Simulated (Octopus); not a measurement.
# BH2SCl (SMILES SBCl), step by step, part 2 of 4

Octopus 16.4. The steps go on from the part before.

**3. The triplet: energy and forces at UPBE (scalar, in the pseudopotentials, hscv_pbe potentials, box margin 5 angstrom, extra states 1, grid spacing 0.195 angstrom, mix field default) (run 2)**

Command:

```console
OMP_NUM_THREADS=1 octopus > gs.log
```

Log:

```text
Version                : 16.4
************************** Calculation Mode **************************
Input: [CalculationMode = gs]
Input: [SpinComponents = polarized]
******************************* Space ********************************
Octopus will run in 3 dimension(s).
Octopus will treat the system as periodic in 0 dimension(s).
Input: [AllElectronType = no]
Input: [PseudopotentialSet = hscv_pbe]
Reading Coordinates from Coordinates block
****************************** Species *******************************
** Warning:
**   Eigenstate for l =  1 is not normalized
**   (abs(1 - norm) =     0.000015)
** Warning:
**   Eigenstate for l =  2 is not normalized
**   (abs(1 - norm) =     0.028559)
  Species 'S'
    type             : pseudopotential
    file format      : QSO
    valence charge   : 6.0
    atomic number    :  16
    form on file     : semilocal
    orbital origin   : from file
    lmax             : 2
    llocal           : 2
    projectors per l : 1
    total projectors : 2
    application form : kleinman-bylander
    orbitals         :  2
    bound orbitals   :  2
  Species 'B'
    type             : pseudopotential
    file format      : QSO
    valence charge   : 3.0
    atomic number    :   5
    form on file     : semilocal
    orbital origin   : from file
    lmax             : 1
    llocal           : 1
    projectors per l : 1
    total projectors : 1
    application form : kleinman-bylander
    orbitals         :  4
    bound orbitals   :  4
** Warning:
**   Eigenstate for l =  2 is not normalized
**   (abs(1 - norm) =     0.036621)
  Species 'Cl'
    type             : pseudopotential
    file format      : QSO
    valence charge   : 7.0
    atomic number    :  17
    form on file     : semilocal
    orbital origin   : from file
    lmax             : 2
    llocal           : 2
    projectors per l : 1
    total projectors : 2
    application form : kleinman-bylander
    orbitals         :  2
    bound orbitals   :  2
  Species 'H'
    type             : pseudopotential
    file format      : QSO
    valence charge   : 1.0
    atomic number    :   1
    form on file     : semilocal
    orbital origin   : from file
    lmax             : 0
    llocal           : 0
    projectors per l : 1
    total projectors : 0
    application form : local
    orbitals         :  1
    bound orbitals   :  1
***************************** Symmetries *****************************
Symmetry elements :
Symmetry group    : C1
Input: [CurvMethod = curv_affine]
Input: [DerivativesStencil = stencil_star]
Input: [SymmetrizeDensity = no]
******************************* States *******************************
Total electronic charge  =       18.000
Number of states         =       10
States block-size        =        4
************************** Parallelization ***************************
Info: Octopus will run in *serial*
******************************** Grid ********************************
Simulation Box:
  Type = minimum
  Radius  [A] =   5.000
Main mesh:
  Spacing [A] = ( 0.195, 0.195, 0.195)    volume/point [A^3] =      0.00741
  # inner mesh =     126289
  # total mesh =     173812
  Grid Cutoff [eV] =   988.902370    Grid Cutoff [Ry] =    72.682990
Input: [StatesPack = yes]
Input: [StatesOrthogonalization = cholesky_serial]
Info: the XCFunctional has been selected to match the pseudopotentials
      used in the calculation.
**************************** Theory Level ****************************
Input: [TheoryLevel = kohn_sham]
Exchange-correlation:
  Exchange
    Perdew, Burke & Ernzerhof (GGA)
  Correlation
    Perdew, Burke & Ernzerhof (GGA)
****************************** Hartree *******************************
Input: [DressedOrbitals = no]
The chosen Poisson solver is 'interpolating scaling functions'
Input: [FilterPotentials = filter_TS]
Info: Pseudopotential for S
  Radii for localized parts:
    local part     =  1.5 A
    non-local part =  1.2 A
    orbitals       =  4.6 A
Info: Pseudopotential for B
  Radii for localized parts:
    local part     =  1.2 A
    non-local part =  1.0 A
    orbitals       =  5.7 A
Info: Pseudopotential for Cl
  Radii for localized parts:
    local part     =  1.5 A
    non-local part =  1.2 A
    orbitals       =  4.2 A
Info: Pseudopotential for H
  Radii for localized parts:
    local part     =  1.1 A
    non-local part =  0.0 A
    orbitals       =  4.6 A
Input: [RelativisticCorrection = non_relativistic]
Input: [DFTULevel = dft_u_none]
Input: [MagneticConstrain = 0]
****************** Approximate memory requirements *******************
Mesh
  global  :       1.3 MiB
  local   :       5.3 MiB
  total   :       6.6 MiB
States
  real    :      26.5 MiB (par_kpoints + par_states + par_domains)
  complex :      53.0 MiB (par_kpoints + par_states + par_domains)
Info: Generating external potential
      done.
Input: [InteractionTiming = timing_exact]
Info: Octopus initialization completed.
Info: Starting calculation mode.
Info: Allocating ground state wave-functions
      Block       1 contains       4 states:       1 -       4
      Block       2 contains       4 states:       5 -       8
      Block       3 contains       2 states:       9 -      10
Info: Ground-state allocation done.
**************************** Eigensolver *****************************
Input: [Eigensolver = cg]
Input: [Preconditioner = pre_filter]
Input: [PreconditionerFilterFactor = 0.5000]
Input: [SubspaceDiagonalization = standard]
Input: [MixField = potential] (what to mix during SCF cycles)
Input: [MixingScheme = broyden]
Info: Mixing uses    4 steps and restarts after   20 steps.
Input: [LCAOStart = lcao_states]
Input: [LCAOScaleFactor = 1.000]
Input: [LCAOMaximumOrbitalRadius = 10.58 A]
Input: [GuessMagnetDensity = ferromagnetic]
Info: Unnormalized total charge =     17.584242
Info: Renormalized total charge =     18.000000
Total Magnetic Moment:
 mz =   6.052882
Local Magnetic Moments (sphere radius [A] =   0.594):
 Ion                    mz
   1         S       0.075940
   2         B       0.231955
   3        Cl       0.036107
   4         H       0.463770
   5         H       0.424612
Info: Setting up Hamiltonian.
Info: Performing initial LCAO calculation with     10 orbitals.
Info: Getting Hamiltonian matrix elements.
Eigenvalues [eV]
 #st  Spin   Eigenvalue      Occupation
   1   up   -37.371582       1.000000
   1   dn   -37.044111       1.000000
   2   up   -26.497310       1.000000
   2   dn   -25.337258       1.000000
   3   up   -14.848219       1.000000
   3   dn   -12.399464       1.000000
   4   up   -12.124448       1.000000
   4   dn    -8.967185       1.000000
   5   up    -9.669860       1.000000
   5   dn    -7.244974       1.000000
   6   up    -8.186941       1.000000
   6   dn    -5.650424       1.000000
   7   up    -7.330114       1.000000
   7   dn    -4.043812       1.000000
   8   up     1.757742       1.000000
   8   dn     2.871235       1.000000
   9   up     3.543089       1.000000
   9   dn     5.539633       0.000000
  10   up     4.723067       1.000000
  10   dn     8.503788       0.000000
Info: Ground-state restart information will be written to 'restart/gs'.
Info: SCF using real wavefunctions.
Info: Starting SCF iteration.
*********************** SCF CYCLE ITER #    1 ************************
 etot  = -1.05047656E+03 abs_ev   =  1.57E+02 rel_ev   =  4.34E-01
 ediff =        3.86E+01 abs_dens =  1.43E+01 rel_dens =  7.97E-01
Converged eigenvectors: 0
#  State  Spin  Eigenvalue [eV]  Occupation    Error
      1    up      -37.875649    1.000000   ( 7.0E-02)
      1    dn      -37.523468    1.000000   ( 6.9E-02)
      2    up      -27.093265    1.000000   ( 7.9E-02)
      2    dn      -25.859997    1.000000   ( 3.7E-02)
      3    up      -25.243116    1.000000   ( 2.2E-01)
      3    dn      -24.652691    1.000000   ( 1.4E-01)
      4    up      -23.165140    1.000000   ( 1.8E-01)
      5    up      -23.083104    1.000000   ( 1.4E-01)
  [output of 1 eigenvalues skipped: maximum error = 9.1E-02]
      5    dn      -22.720634    1.000000   ( 1.5E-01)
      6    up      -17.479275    1.000000   ( 2.2E-01)
      7    up      -15.997396    1.000000   ( 1.6E-01)
      6    dn      -15.501677    1.000000   ( 3.4E-01)
      7    dn      -14.407423    1.000000   ( 2.3E-01)
      8    up      -13.479257    1.000000   ( 2.7E-01)
      8    dn       -7.757281    1.000000   ( 3.6E-01)
      9    up       -4.346848    1.000000   ( 2.1E-01)
     10    up       -1.316452    1.000000   ( 2.7E-01)
      9    dn       -0.859043    0.000000   ( 2.7E-01)
     10    dn        0.549174    0.000000   ( 3.0E-01)
                                                                  ^
Total Magnetic Moment:
 mz =   2.000000
Local Magnetic Moments (sphere radius [A] =   0.594):
 Ion                    mz
   1         S       0.013503
   2         B       0.100545
   3        Cl       0.033773
   4         H       0.113086
   5         H       0.291030
*********************** SCF CYCLE ITER #    2 ************************
 etot  = -9.23435739E+02 abs_ev   =  7.48E+01 rel_ev   =  2.62E-01
 ediff =        4.67E+00 abs_dens =  4.10E+00 rel_dens =  2.28E-01
Converged eigenvectors: 0
#  State  Spin  Eigenvalue [eV]  Occupation    Error
      1    dn      -26.637199    1.000000   ( 6.3E-02)
      1    up      -26.595817    1.000000   ( 6.5E-02)
      2    dn      -25.780297    1.000000   ( 5.8E-02)
      2    up      -25.407850    1.000000   ( 2.7E-02)
      3    dn      -17.230885    1.000000   ( 1.4E-01)
      3    up      -16.901398    1.000000   ( 1.3E-01)
      4    dn      -15.453515    1.000000   ( 2.3E-02)
      4    up      -15.401019    1.000000   ( 1.4E-01)
      5    dn      -14.836216    1.000000   ( 5.8E-02)
      5    up      -14.811422    1.000000   ( 9.6E-03)
      6    up      -13.298280    1.000000   ( 6.0E-02)
      6    dn      -13.071161    1.000000   ( 9.0E-02)
      7    up      -13.033578    1.000000   ( 7.5E-02)
      7    dn      -12.926304    1.000000   ( 7.9E-02)
      8    up      -11.863490    1.000000   ( 6.3E-02)
      8    dn      -10.915736    1.000000   ( 1.4E-01)
      9    dn      -10.425753    0.000000   ( 4.0E-01)
      9    up       -8.365042    1.000000   ( 8.5E-01)
     10    dn       -3.466214    0.000000   ( 1.1E-01)
     10    up       -3.116377    1.000000   ( 1.1E-01)
                                                                     ^
Total Magnetic Moment:
 mz =   2.000000
Local Magnetic Moments (sphere radius [A] =   0.594):
 Ion                    mz
   1         S       0.145764
   2         B       0.043394
   3        Cl       0.037280
   4         H       0.130985
   5         H       0.074183
[eigenvalue tables of the cycles between left out]
*********************** SCF CYCLE ITER #    3 ************************
 etot  = -8.56198650E+02 abs_ev   =  3.49E+01 rel_ev   =  1.39E-01
 ediff =        2.47E+00 abs_dens =  3.28E+00 rel_dens =  1.82E-01
*********************** SCF CYCLE ITER #    4 ************************
 etot  = -8.50734992E+02 abs_ev   =  2.65E+00 rel_ev   =  1.07E-02
 ediff =        2.01E-01 abs_dens =  8.45E-01 rel_dens =  4.69E-02
*********************** SCF CYCLE ITER #    5 ************************
 etot  = -7.99138030E+02 abs_ev   =  2.48E+01 rel_ev   =  1.11E-01
 ediff =        1.90E+00 abs_dens =  3.76E+00 rel_dens =  2.09E-01
*********************** SCF CYCLE ITER #    6 ************************
 etot  = -7.82420257E+02 abs_ev   =  4.64E+00 rel_ev   =  2.12E-02
 ediff =        6.14E-01 abs_dens =  1.06E+00 rel_dens =  5.89E-02
*********************** SCF CYCLE ITER #    7 ************************
 etot  = -8.20150340E+02 abs_ev   =  2.86E+00 rel_ev   =  1.29E-02
 ediff =        1.39E+00 abs_dens =  1.60E+00 rel_dens =  8.89E-02
*********************** SCF CYCLE ITER #    8 ************************
 etot  = -8.27991273E+02 abs_ev   =  3.88E+00 rel_ev   =  1.72E-02
 ediff =        2.88E-01 abs_dens =  1.15E+00 rel_dens =  6.37E-02
*********************** SCF CYCLE ITER #    9 ************************
 etot  = -8.15427886E+02 abs_ev   =  2.55E+00 rel_ev   =  1.15E-02
 ediff =        4.62E-01 abs_dens =  2.00E+00 rel_dens =  1.11E-01
*********************** SCF CYCLE ITER #   10 ************************
 etot  = -8.10684072E+02 abs_ev   =  2.76E+00 rel_ev   =  1.26E-02
 ediff =        1.74E-01 abs_dens =  1.23E+00 rel_dens =  6.81E-02
*********************** SCF CYCLE ITER #   11 ************************
 etot  = -8.07442173E+02 abs_ev   =  1.99E+00 rel_ev   =  9.10E-03
 ediff =        1.19E-01 abs_dens =  7.09E-01 rel_dens =  3.94E-02
*********************** SCF CYCLE ITER #   12 ************************
 etot  = -7.99287567E+02 abs_ev   =  3.81E+00 rel_ev   =  1.78E-02
 ediff =        3.00E-01 abs_dens =  2.81E-01 rel_dens =  1.56E-02
[... 21 further cycles ...]
*********************** SCF CYCLE ITER #   34 ************************
 etot  = -7.92596578E+02 abs_ev   =  5.35E-05 rel_ev   =  2.54E-07
 ediff =        1.03E-05 abs_dens =  5.24E-05 rel_dens =  2.91E-06
*********************** SCF CYCLE ITER #   35 ************************
 etot  = -7.92596514E+02 abs_ev   =  1.05E-05 rel_ev   =  4.99E-08
 ediff =        2.36E-06 abs_dens =  5.01E-05 rel_dens =  2.78E-06
*********************** SCF CYCLE ITER #   36 ************************
 etot  = -7.92596404E+02 abs_ev   =  7.90E-07 rel_ev   =  3.75E-09
 ediff =        4.04E-06 abs_dens =  6.58E-05 rel_dens =  3.66E-06
*********************** SCF CYCLE ITER #   37 ************************
 etot  = -7.92596466E+02 abs_ev   =  1.16E-06 rel_ev   =  5.48E-09
 ediff =        2.28E-06 abs_dens =  3.47E-05 rel_dens =  1.93E-06
*********************** SCF CYCLE ITER #   38 ************************
 etot  = -7.92596531E+02 abs_ev   =  7.10E-06 rel_ev   =  3.37E-08
 ediff =        2.37E-06 abs_dens =  1.86E-05 rel_dens =  1.03E-06
*********************** SCF CYCLE ITER #   39 ************************
 etot  = -7.92596566E+02 abs_ev   =  2.43E-08 rel_ev   =  1.16E-10
 ediff =        1.31E-06 abs_dens =  2.13E-05 rel_dens =  1.18E-06
*********************** SCF CYCLE ITER #   40 ************************
 etot  = -7.92596751E+02 abs_ev   =  1.35E-05 rel_ev   =  6.41E-08
 ediff =        6.77E-06 abs_dens =  7.73E-05 rel_dens =  4.30E-06
*********************** SCF CYCLE ITER #   41 ************************
 etot  = -7.92596621E+02 abs_ev   =  5.73E-06 rel_ev   =  2.72E-08
 ediff =        4.75E-06 abs_dens =  5.80E-05 rel_dens =  3.22E-06
*********************** SCF CYCLE ITER #   42 ************************
 etot  = -7.92596579E+02 abs_ev   =  5.14E-06 rel_ev   =  2.44E-08
 ediff =        1.55E-06 abs_dens =  9.04E-06 rel_dens =  5.02E-07
*********************** SCF CYCLE ITER #   43 ************************
 etot  = -7.92596520E+02 abs_ev   =  2.09E-08 rel_ev   =  9.91E-11
 ediff =        2.16E-06 abs_dens =  2.68E-05 rel_dens =  1.49E-06
*********************** SCF CYCLE ITER #   44 ************************
 etot  = -7.92596546E+02 abs_ev   =  1.95E-06 rel_ev   =  9.24E-09
 ediff =        9.56E-07 abs_dens =  8.39E-06 rel_dens =  4.66E-07
Converged eigenvectors: 6
#  State  Spin  Eigenvalue [eV]  Occupation    Error
      1    up      -21.355083    1.000000   ( 7.2E-08)
      1    dn      -20.982652    1.000000   ( 8.5E-08)
      2    up      -20.103650    1.000000   ( 7.5E-08)
      2    dn      -19.455296    1.000000   ( 1.9E-07)
      3    up      -12.827611    1.000000   ( 7.9E-08)
      3    dn      -12.383007    1.000000   ( 7.4E-08)
      4    up      -11.392944    1.000000   ( 7.9E-08)
      4    dn      -10.996240    1.000000   ( 9.0E-08)
      5    up       -9.990183    1.000000   ( 8.5E-08)
      5    dn       -9.649069    1.000000   ( 8.5E-08)
      6    up       -9.426375    1.000000   ( 2.2E-07)
      7    up       -9.069979    1.000000   ( 9.3E-08)
      6    dn       -8.807687    1.000000   ( 8.0E-08)
      7    dn       -8.364816    1.000000   ( 8.2E-08)
      8    up       -8.362290    1.000000   ( 8.4E-08)
      9    up       -7.495550    1.000000   ( 8.2E-08)
      8    dn       -7.208082    1.000000   ( 6.4E-08)
      9    dn       -7.106518    0.000000   ( 4.5E-08)
     10    up       -2.758191    1.000000   ( 7.5E-08)
     10    dn       -1.325472    0.000000   ( 1.3E-07)
                                                                ^
Total Magnetic Moment:
 mz =   2.000000
Local Magnetic Moments (sphere radius [A] =   0.594):
 Ion                    mz
   1         S       0.094735
   2         B       0.142477
   3        Cl       0.070039
   4         H      -0.003835
   5         H       0.022319
*********************** SCF CYCLE ITER #   45 ************************
 etot  = -7.92596579E+02 abs_ev   =  2.58E-06 rel_ev   =  1.22E-08
 ediff =        1.18E-06 abs_dens =  1.04E-05 rel_dens =  5.76E-07
Converged eigenvectors: 6
#  State  Spin  Eigenvalue [eV]  Occupation    Error
      1    up      -21.355085    1.000000   ( 8.0E-08)
      1    dn      -20.982653    1.000000   ( 8.5E-08)
      2    up      -20.103648    1.000000   ( 8.3E-08)
      2    dn      -19.455295    1.000000   ( 1.5E-07)
      3    up      -12.827611    1.000000   ( 8.8E-08)
      3    dn      -12.383006    1.000000   ( 9.3E-08)
      4    up      -11.392944    1.000000   ( 7.4E-08)
      4    dn      -10.996240    1.000000   ( 8.9E-08)
      5    up       -9.990183    1.000000   ( 7.8E-08)
      5    dn       -9.649069    1.000000   ( 8.4E-08)
      6    up       -9.426374    1.000000   ( 1.4E-07)
      7    up       -9.069980    1.000000   ( 7.8E-08)
      6    dn       -8.807687    1.000000   ( 4.7E-08)
      7    dn       -8.364818    1.000000   ( 9.2E-08)
      8    up       -8.362290    1.000000   ( 8.2E-08)
      9    up       -7.495552    1.000000   ( 8.0E-08)
      8    dn       -7.208083    1.000000   ( 6.4E-08)
      9    dn       -7.106518    0.000000   ( 7.2E-08)
     10    up       -2.758191    1.000000   ( 6.5E-08)
     10    dn       -1.325471    0.000000   ( 9.3E-08)
                                                                ^
Total Magnetic Moment:
 mz =   2.000000
Local Magnetic Moments (sphere radius [A] =   0.594):
 Ion                    mz
   1         S       0.094735
   2         B       0.142477
   3        Cl       0.070038
   4         H      -0.003835
   5         H       0.022318
Info: SCF converged in   45 iterations
** Warning:
**   Some of the states are not fully converged!
Info: Number of matrix-vector products:      16983
Octopus emitted 4 warnings.
```

It took 2.5 min on 1 thread of Intel Xeon Platinum 8259CL at 2.50GHz (Skylake/Cascade Lake), shared host; peak memory 0.17 GiB.

Runs 3 to 4 aren't shown in full; the table further down has their settings and results.

(Continued in part 3 of 4.)
